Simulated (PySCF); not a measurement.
# C2H6B (SMILES [BH]CC) at UPBE0/def2-TZVP

What is the vertical ionisation energy of C2H6B at UPBE0/def2-TZVP? 

The results are computed with PySCF 2.14.0.

## Step 1: The structure to begin with

C2H6B has 9 atoms, charge 0, and is taken as a doublet. As SMILES, `[BH]CC`. The coordinates come from a PBE0-D4/def2-TZVP relaxation. This is one conformer, not always the lowest.

Bond lengths: B1–C2 1.537 Å, C2–C3 1.524 Å, B1–H4 1.197 Å, C2–H5 1.103 Å, C2–H6 1.103 Å, C3–H7 1.093 Å, C3–H8 1.092 Å, C3–H9 1.092 Å. Some angles: B1–C2–C3 119.1°, B1–C2–H5 105.7°, B1–C2–H6 105.7°, C3–C2–H5 110.9°, C3–C2–H6 110.9°, C2–B1–H4 127.6°, C2–C3–H7 111.8°, C2–C3–H8 110.9°, C2–C3–H9 110.9°, H5–C2–H6 103.0°.

## Step 2: A single-point energy at UPBE0/def2-TZVP

Input file start.xyz:

```xyz
9

B     -1.415300     0.517300    -0.623600
C      0.077500     0.346900    -0.300600
C      0.504700    -0.731500     0.688600
H     -1.915600     1.307200    -1.370300
H      0.580700     0.211000    -1.273200
H      0.428600     1.341200     0.024500
H      1.588300    -0.746200     0.828800
H      0.197300    -1.721000     0.344100
H      0.042200    -0.571000     1.664600
```

Input file job.py:

```python
# [BH]CC
from pyscf import gto, dft

mol = gto.M(
    atom='start.xyz',
    basis='def2-tzvp',
    spin=1,
    charge=0,
    max_memory=1860,
    verbose=4,
)

mf = dft.UKS(mol, xc='pbe0')
mf.conv_tol = 1e-10
mf.grids.level = 7
mf.kernel()
if not mf.converged:
    mf = mf.newton().run(mf.mo_coeff, mf.mo_occ)

energy = mf.e_tot
print('E = %.10f Eh' % energy)
```

Command:

```console
OMP_NUM_THREADS=1 python job.py
```

Standard output:

```text
PySCF version 2.14.0

[... 57 lines left out ...]
WARN: HOMO -0.14707487558336 >= LUMO -0.147074875583364
[... 46 lines left out ...]
converged SCF energy = -104.473570562146  <S^2> = 0.75204557  2S+1 = 2.0020445
E = -104.4735705621 Eh
```

Wall time 1.7 min (1 thread of Arm Neoverse V1, shared host); peak memory 0.77 GiB.

## Step 3: The singlet cation

Input file input.py:

```python
from pyscf import gto, dft

mol = gto.Mole()
mol.atom = '''
B     -1.415300     0.517300    -0.623600
C      0.077500     0.346900    -0.300600
C      0.504700    -0.731500     0.688600
H     -1.915600     1.307200    -1.370300
H      0.580700     0.211000    -1.273200
H      0.428600     1.341200     0.024500
H      1.588300    -0.746200     0.828800
H      0.197300    -1.721000     0.344100
H      0.042200    -0.571000     1.664600
'''
mol.basis = 'def2-tzvp'
mol.charge = 1
mol.max_memory = 1860
mol.verbose = 3
mol.spin = 0
mol.build()

myscf = dft.RKS(mol, xc='pbe0')
myscf.grids.level = 7
myscf.conv_tol = 1e-10
myscf.kernel()
if not myscf.converged:
    myscf = myscf.newton().run(myscf.mo_coeff, myscf.mo_occ)

energy = myscf.e_tot
print(f'total energy: {energy:.8f} hartree')
```

Command:

```console
OMP_NUM_THREADS=1 python input.py
```

Standard output:

```text
converged SCF energy = -104.182065775535
total energy: -104.18206578 hartree
```

Run time: 51 s. Hardware: 1 thread of Arm Neoverse V1, shared host; peak memory 0.76 GiB.

## Step 4: Results

At UPBE0/def2-TZVP:

```
                                          quantity          value
                       doublet C2H6B: total energy  -104.47357 Eh
                      doublet C2H6B: dipole moment         1.21 D
 doublet C2H6B: HOMO energy (highest over α and β)       -5.44 eV
  doublet C2H6B: LUMO energy (lowest over α and β)       -1.52 eV
                               doublet C2H6B: ⟨S²⟩          0.752
                      singlet cation: total energy  -104.18207 Eh
                       singlet cation: HOMO energy      -15.44 eV
                       singlet cation: LUMO energy      -10.13 eV
                     singlet cation: HOMO–LUMO gap        5.31 eV
vertical ionisation energy (to the singlet cation)       7.932 eV
```

**Reading.** The vertical ionisation energy comes to 7.93 eV (765 kJ/mol). Only the singlet of the ionised species was computed; a triplet could lie lower. Mulliken charges (doublet C2H6B) run from -0.33 on C3 to +0.13 on H5. Mulliken charges (singlet cation) run from -0.38 on C3 to +0.39 on B1; they depend strongly on the basis.
